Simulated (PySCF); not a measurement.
# H···CH4···H: magnetic exchange, part 2 of 2

PySCF 2.14.0. Atoms count from 0.

### 5 Magnetic exchange: LDA/def2-TZVP, other SCF options

Job settings and geometry (Å):

```
{"job": {"kind": "bs", "xc": "LDA", "basis": "def2-TZVP", "rks": true, "scf": {"level_shift": 0.1, "damp": 0.3, "max_cycle": 63}, "grid": 1}, "charge": 0, "high_spin_multiplicity": 3, "spin_sites": [[[0], 1], [[1], 1]]}
H      0.000000    -0.000000    -2.653800
H      0.000000    -0.000000     2.653800
C      0.000000     0.000000     0.000000
H     -0.159000     0.949700     0.493800
H     -0.420100     0.036900    -0.996600
H     -0.482500    -0.786100     0.565900
H      1.061600    -0.200500    -0.063200
```

Method: LDA/def2-TZVP high-spin, broken-symmetry and restricted single points, gas phase.

The program printed:

```text
high-spin state, multiplicity 3
damping 0.30 in the first 6 cycles
final grid: 20016 points
cycle   1  E = -41.0360299722  dE = -2.416e-01  |g| = 2.637e-01  |ddm| = 1.063e+00
cycle   2  E = -41.0639884062  dE = -2.796e-02  |g| = 1.492e-01  |ddm| = 2.460e-01
cycle   3  E = -41.0719651414  dE = -7.977e-03  |g| = 7.512e-02  |ddm| = 1.181e-01
cycle   4  E = -41.0740537486  dE = -2.089e-03  |g| = 3.783e-02  |ddm| = 6.053e-02
cycle   5  E = -41.0745884114  dE = -5.347e-04  |g| = 1.901e-02  |ddm| = 3.042e-02
cycle   6  E = -41.0745117828  dE =  7.663e-05  |g| = 2.323e-02  |ddm| = 2.357e-02
cycle   7  E = -41.0743634604  dE =  1.483e-04  |g| = 2.948e-02  |ddm| = 2.737e-02
cycle   8  E = -41.0747611539  dE = -3.977e-04  |g| = 3.820e-03  |ddm| = 1.278e-02
cycle   9  E = -41.0747695137  dE = -8.360e-06  |g| = 5.060e-04  |ddm| = 2.560e-03
cycle  10  E = -41.0747696919  dE = -1.782e-07  |g| = 7.575e-05  |ddm| = 6.309e-04
cycle  11  E = -41.0747696964  dE = -4.467e-09  |g| = 1.288e-05  |ddm| = 1.425e-04
level shift removed, Fock matrix diagonalised once more
converged SCF energy = -41.0747696964

broken-symmetry state, M_S = 0, start: spins of the second site flipped
damping 0.30 in the first 6 cycles
final grid: 20016 points
cycle   1  E = -41.0756934160  dE = -1.257e-03  |g| = 6.132e-03  |ddm| = 5.245e-02
cycle   2  E = -41.0758442073  dE = -1.508e-04  |g| = 3.890e-03  |ddm| = 1.311e-02
cycle   3  E = -41.0759080469  dE = -6.384e-05  |g| = 2.631e-03  |ddm| = 8.421e-03
cycle   4  E = -41.0759372388  dE = -2.919e-05  |g| = 1.781e-03  |ddm| = 5.695e-03
cycle   5  E = -41.0759509924  dE = -1.375e-05  |g| = 1.236e-03  |ddm| = 3.935e-03
cycle   6  E = -41.0759607371  dE = -9.745e-06  |g| = 5.950e-04  |ddm| = 4.660e-03
cycle   7  E = -41.0759629915  dE = -2.254e-06  |g| = 3.066e-04  |ddm| = 2.256e-03
cycle   8  E = -41.0759635102  dE = -5.187e-07  |g| = 2.923e-04  |ddm| = 1.170e-03
cycle   9  E = -41.0759636595  dE = -1.493e-07  |g| = 7.238e-05  |ddm| = 5.553e-04
cycle  10  E = -41.0759636841  dE = -2.454e-08  |g| = 2.713e-05  |ddm| = 2.464e-04
cycle  11  E = -41.0759636888  dE = -4.719e-09  |g| = 1.303e-05  |ddm| = 1.114e-04
level shift removed, Fock matrix diagonalised once more
converged SCF energy = -41.0759636888

<S^2> high spin = 2.0005, broken symmetry = 0.9796
E(HS) - E(BS) = 262.05 cm-1
J_noodleman = -262.05 cm-1
J_unprojected = -131.03 cm-1
J_yamaguchi = -256.67 cm-1

restricted closed-shell singlet
damping 0.30 in the first 6 cycles
final grid: 20016 points
cycle   1  E = -40.6866008683  dE =  3.023e-01  |g| = 5.799e-01  |ddm| = 9.377e-01
cycle   2  E = -40.5797728016  dE =  1.068e-01  |g| = 6.395e-01  |ddm| = 1.386e+00
cycle   3  E = -40.5666955974  dE =  1.308e-02  |g| = 6.264e-01  |ddm| = 1.477e+00
cycle   4  E = -40.5642712518  dE =  2.424e-03  |g| = 6.144e-01  |ddm| = 1.497e+00
cycle   5  E = -40.5603958716  dE =  3.875e-03  |g| = 6.152e-01  |ddm| = 1.509e+00
cycle   6  E = -40.3495969508  dE =  2.108e-01  |g| = 8.870e-01  |ddm| = 1.730e+00
cycle   7  E = -40.2639687057  dE =  8.563e-02  |g| = 1.036e+00  |ddm| = 2.040e+00
cycle   8  E = -40.6629030666  dE = -3.989e-01  |g| = 4.019e-01  |ddm| = 1.027e+00
cycle   9  E = -40.5980382096  dE =  6.486e-02  |g| = 5.359e-01  |ddm| = 1.545e+00
cycle  10  E = -40.6388154988  dE = -4.078e-02  |g| = 4.786e-01  |ddm| = 1.655e-01
cycle  11  E = -40.7175296695  dE = -7.871e-02  |g| = 4.143e-01  |ddm| = 3.152e-01
cycle  12  E = -40.7037812721  dE =  1.375e-02  |g| = 4.346e-01  |ddm| = 6.831e-02
cycle  13  E = -40.7133227735  dE = -9.542e-03  |g| = 4.251e-01  |ddm| = 4.515e-02
cycle  14  E = -40.7577912161  dE = -4.447e-02  |g| = 4.143e-01  |ddm| = 1.589e-01
cycle  15  E = -40.7272910263  dE =  3.050e-02  |g| = 4.301e-01  |ddm| = 1.023e-01
cycle  16  E = -41.0211844213  dE = -2.939e-01  |g| = 1.599e-01  |ddm| = 9.784e-01
cycle  17  E = -41.0344898997  dE = -1.331e-02  |g| = 1.289e-02  |ddm| = 2.722e-01
cycle  18  E = -41.0341086332  dE =  3.813e-04  |g| = 2.831e-02  |ddm| = 4.865e-02
cycle  19  E = -41.0344538163  dE = -3.452e-04  |g| = 1.320e-02  |ddm| = 1.510e-02
cycle  20  E = -41.0345589377  dE = -1.051e-04  |g| = 7.882e-04  |ddm| = 1.287e-02
cycle  21  E = -41.0345587800  dE =  1.577e-07  |g| = 1.207e-03  |ddm| = 2.969e-03
cycle  22  E = -41.0345586213  dE =  1.588e-07  |g| = 1.263e-03  |ddm| = 8.697e-04
cycle  23  E = -41.0345590701  dE = -4.488e-07  |g| = 8.801e-04  |ddm| = 4.066e-04
cycle  24  E = -41.0345592107  dE = -1.407e-07  |g| = 7.333e-04  |ddm| = 1.492e-04
cycle  25  E = -41.0345593112  dE = -1.005e-07  |g| = 6.047e-04  |ddm| = 1.250e-04
cycle  26  E = -41.0345593751  dE = -6.383e-08  |g| = 5.068e-04  |ddm| = 9.621e-05
cycle  27  E = -41.0345594215  dE = -4.640e-08  |g| = 4.223e-04  |ddm| = 8.361e-05
cycle  28  E = -41.0345594519  dE = -3.038e-08  |g| = 3.559e-04  |ddm| = 6.633e-05
cycle  29  E = -41.0345594736  dE = -2.172e-08  |g| = 2.994e-04  |ddm| = 5.567e-05
cycle  30  E = -41.0345594890  dE = -1.542e-08  |g| = 2.519e-04  |ddm| = 4.709e-05
cycle  31  E = -41.0345594999  dE = -1.085e-08  |g| = 2.121e-04  |ddm| = 3.928e-05
cycle  32  E = -41.0345595076  dE = -7.750e-09  |g| = 1.783e-04  |ddm| = 3.329e-05
cycle  33  E = -41.0345595131  dE = -5.490e-09  |g| = 1.498e-04  |ddm| = 2.805e-05
cycle  34  E = -41.0345595170  dE = -3.906e-09  |g| = 1.257e-04  |ddm| = 2.377e-05
cycle  35  E = -41.0345595197  dE = -2.735e-09  |g| = 1.055e-04  |ddm| = 1.984e-05
cycle  36  E = -41.0345595217  dE = -1.937e-09  |g| = 8.853e-05  |ddm| = 1.675e-05
level shift removed, Fock matrix diagonalised once more
converged SCF energy = -41.0345595217
```

It took 6.9 s on 1 thread of Intel Xeon Platinum 8259CL at 2.50GHz, shared host; peak memory 0.23 GiB.

From this job:

| quantity | value |
| --- | --- |
| J (Yamaguchi) | -257 cm⁻¹ |
| low less high spin, projected | -1.5 kcal/mol |
| closed shell less high spin (no spin gap: the broken-symmetry state lies far lower) | 25.2 kcal/mol |

### 6 Magnetic exchange: HF/def2-TZVP in dichloromethane

Job settings and geometry (Å):

```
{"job": {"kind": "bs", "xc": "HF", "basis": "def2-TZVP", "rks": true, "solvent": "dichloromethane"}, "charge": 0, "high_spin_multiplicity": 3, "spin_sites": [[[0], 1], [[1], 1]]}
H      0.000000    -0.000000    -2.653800
H      0.000000    -0.000000     2.653800
C      0.000000     0.000000     0.000000
H     -0.159000     0.949700     0.493800
H     -0.420100     0.036900    -0.996600
H     -0.482500    -0.786100     0.565900
H      1.061600    -0.200500    -0.063200
```

With the program's defaults for keys left out, this is: HF/def2-TZVP high-spin, broken-symmetry and restricted single points, IEF-PCM dichloromethane.

The program printed:

```text
high-spin state, multiplicity 3
final grid: 43440 points
cycle   1  E = -41.1641588406  dE = -4.258e-01  |g| = 1.639e-01  |ddm| = 1.073e+00
cycle   2  E = -41.1962138207  dE = -3.205e-02  |g| = 5.820e-02  |ddm| = 2.982e-01
cycle   3  E = -41.2017124400  dE = -5.499e-03  |g| = 1.218e-02  |ddm| = 1.542e-01
cycle   4  E = -41.2018922413  dE = -1.798e-04  |g| = 4.709e-03  |ddm| = 2.422e-02
cycle   5  E = -41.2019199180  dE = -2.768e-05  |g| = 1.405e-03  |ddm| = 9.375e-03
cycle   6  E = -41.2019238775  dE = -3.959e-06  |g| = 4.644e-04  |ddm| = 3.310e-03
cycle   7  E = -41.2019243150  dE = -4.375e-07  |g| = 1.743e-04  |ddm| = 1.217e-03
cycle   8  E = -41.2019243786  dE = -6.356e-08  |g| = 5.299e-05  |ddm| = 4.589e-04
cycle   9  E = -41.2019243841  dE = -5.569e-09  |g| = 1.639e-05  |ddm| = 1.745e-04
converged SCF energy = -41.2019243841

broken-symmetry state, M_S = 0, start: spins of the second site flipped
final grid: 43440 points
cycle   1  E = -41.2021165824  dE = -6.160e-04  |g| = 6.552e-03  |ddm| = 2.739e-02
cycle   2  E = -41.2021744185  dE = -5.784e-05  |g| = 3.463e-03  |ddm| = 7.847e-03
cycle   3  E = -41.2021968938  dE = -2.248e-05  |g| = 1.356e-03  |ddm| = 6.833e-03
cycle   4  E = -41.2022010617  dE = -4.168e-06  |g| = 2.632e-04  |ddm| = 4.245e-03
cycle   5  E = -41.2022011855  dE = -1.237e-07  |g| = 1.195e-04  |ddm| = 5.215e-04
cycle   6  E = -41.2022012086  dE = -2.318e-08  |g| = 5.517e-05  |ddm| = 2.036e-04
cycle   7  E = -41.2022012153  dE = -6.653e-09  |g| = 1.940e-05  |ddm| = 1.323e-04
converged SCF energy = -41.2022012153

<S^2> high spin = 2.0011, broken symmetry = 1.0002
E(HS) - E(BS) = 60.76 cm-1
J_noodleman = -60.76 cm-1
J_unprojected = -30.38 cm-1
J_yamaguchi = -60.70 cm-1

restricted closed-shell singlet
final grid: 43440 points
cycle   1  E = -40.9926514169  dE = -3.856e-02  |g| = 5.746e-02  |ddm| = 5.831e-01
cycle   2  E = -40.9972207104  dE = -4.569e-03  |g| = 3.074e-02  |ddm| = 2.272e-01
cycle   3  E = -40.9991704225  dE = -1.950e-03  |g| = 1.612e-02  |ddm| = 1.659e-01
cycle   4  E = -41.0003227816  dE = -1.152e-03  |g| = 1.240e-02  |ddm| = 1.234e-01
cycle   5  E = -41.0008622000  dE = -5.394e-04  |g| = 1.150e-02  |ddm| = 6.216e-02
cycle   6  E = -41.0028083086  dE = -1.946e-03  |g| = 4.282e-03  |ddm| = 3.391e-01
cycle   7  E = -41.0028598442  dE = -5.154e-05  |g| = 1.754e-03  |ddm| = 2.493e-02
cycle   8  E = -41.0028992543  dE = -3.941e-05  |g| = 8.088e-04  |ddm| = 5.592e-02
cycle   9  E = -41.0028989716  dE =  2.828e-07  |g| = 6.426e-04  |ddm| = 1.204e-02
cycle  10  E = -41.0028998735  dE = -9.020e-07  |g| = 3.694e-05  |ddm| = 7.319e-03
cycle  11  E = -41.0028998737  dE = -1.135e-10  |g| = 2.229e-05  |ddm| = 3.625e-04
converged SCF energy = -41.0028998737
```

Run time: 1.4 s. Hardware: 1 thread of Intel Xeon Platinum 8259CL at 2.50GHz, shared host; peak memory 0.27 GiB.

In short:

| quantity | value |
| --- | --- |
| J (Yamaguchi) | -61 cm⁻¹ |
| low less high spin, projected | -0.3 kcal/mol |
| closed shell less high spin (no spin gap: the broken-symmetry state lies far lower) | 124.9 kcal/mol |

### 7 Magnetic exchange: BHandHLYP/def2-TZVP, other SCF options

Job settings and geometry (Å):

```
{"job": {"kind": "bs", "xc": "BHandHLYP", "grid": 1, "basis": "def2-TZVP", "rks": true, "scf": {"max_cycle": 3}}, "charge": 0, "high_spin_multiplicity": 3, "spin_sites": [[[0], 1], [[1], 1]]}
H      0.000000    -0.000000    -2.653800
H      0.000000    -0.000000     2.653800
C      0.000000     0.000000     0.000000
H     -0.159000     0.949700     0.493800
H     -0.420100     0.036900    -0.996600
H     -0.482500    -0.786100     0.565900
H      1.061600    -0.200500    -0.063200
```

Method: BHandHLYP/def2-TZVP high-spin, broken-symmetry and restricted single points, gas phase.

The program printed:

```text
high-spin state, multiplicity 3
final grid: 20016 points
cycle   1  E = -41.4664629381  dE = -3.291e-01  |g| = 1.721e-01  |ddm| = 1.064e+00
cycle   2  E = -41.4856494882  dE = -1.919e-02  |g| = 1.121e-01  |ddm| = 2.998e-01
cycle   3  E = -41.4923086093  dE = -6.659e-03  |g| = 2.209e-02  |ddm| = 8.067e-02
SCF not converged, last energy = -41.4923086093

broken-symmetry state, M_S = 0, start: spins of the second site flipped
final grid: 20016 points
cycle   1  E = -41.4931896473  dE = -1.399e-03  |g| = 1.665e-02  |ddm| = 5.195e-02
cycle   2  E = -41.4932855499  dE = -9.590e-05  |g| = 1.313e-02  |ddm| = 1.875e-02
cycle   3  E = -41.4933701278  dE = -8.458e-05  |g| = 1.489e-03  |ddm| = 7.305e-03
SCF not converged, last energy = -41.4933701278

<S^2> high spin = 2.0011, broken symmetry = 0.9975
E(HS) - E(BS) = 232.98 cm-1
J_noodleman = -232.98 cm-1
J_unprojected = -116.49 cm-1
J_yamaguchi = -232.13 cm-1

restricted closed-shell singlet
final grid: 20016 points
cycle   1  E = -41.0343199411  dE =  2.775e-01  |g| = 5.125e-01  |ddm| = 1.094e+00
cycle   2  E = -40.8607369528  dE =  1.736e-01  |g| = 7.256e-01  |ddm| = 1.592e+00
cycle   3  E = -41.1035250002  dE = -2.428e-01  |g| = 3.962e-01  |ddm| = 8.109e-01
SCF not converged, last energy = -41.1035250002
```

Wall time 1.4 s (1 thread of Intel Xeon Platinum 8259CL at 2.50GHz, shared host); peak memory 0.27 GiB.

**Diagnosis.** The input is at fault (too few SCF cycles), so numbers printed on the way are no properties; the log names what stopped the run.

### 8 The levels compared

J for H = −2J S1·S2; the gap is low spin less high spin (projected; unprojected where the broken-symmetry state collapsed; or NEVPT2):

| step | level | geometry | J (cm⁻¹) | gap (kcal/mol) | time |
| --- | --- | --- | --- | --- | --- |
| 2 | CASSCF and SC-NEVPT2/def2-TZVP (2,2) | one | -63 | -0.4 | 1.5 s |
| 3 | HF/def2-TZVP | one | -62 | -0.4 | 0.7 s |
| 4 | BHandHLYP/def2-TZVP | one | -130 | -0.7 | 3.7 s |
| 5 | LDA/def2-TZVP, other SCF options | one | -257 | -1.5 | 6.9 s |
| 6 | HF/def2-TZVP in dichloromethane | one | -61 | -0.3 | 1.4 s |

CASSCF times leave out a start SCF that an earlier step had already made.

### 9 Summary of results

What follows sums up all 2 parts.

```
                                                                  quantity                                                                                  value
                 J (CASSCF) (step 2, CASSCF and SC-NEVPT2/def2-TZVP (2,2))                                                                               -52 cm⁻¹
                 J (NEVPT2) (step 2, CASSCF and SC-NEVPT2/def2-TZVP (2,2))                                                                               -63 cm⁻¹
low less high spin (NEVPT2) (step 2, CASSCF and SC-NEVPT2/def2-TZVP (2,2))                                                                          -0.4 kcal/mol
         diradical index y0 (step 2, CASSCF and SC-NEVPT2/def2-TZVP (2,2))                                                                                   0.93
                                                                         J  -257 (LDA/def2-TZVP, other SCF options) to -61 cm⁻¹ (HF/def2-TZVP in dichloromethane)
                                                                      runs                                                     1 failed, 0 ended on unsound input
```

The levels with a meaningful J put the low-spin state lower (antiferromagnetic coupling), from -257 to -61 cm⁻¹. The functionals give up to 4 times the NEVPT2 value: they tend to spread the spin over bridges and ligands, while a small active space tends to give too little.
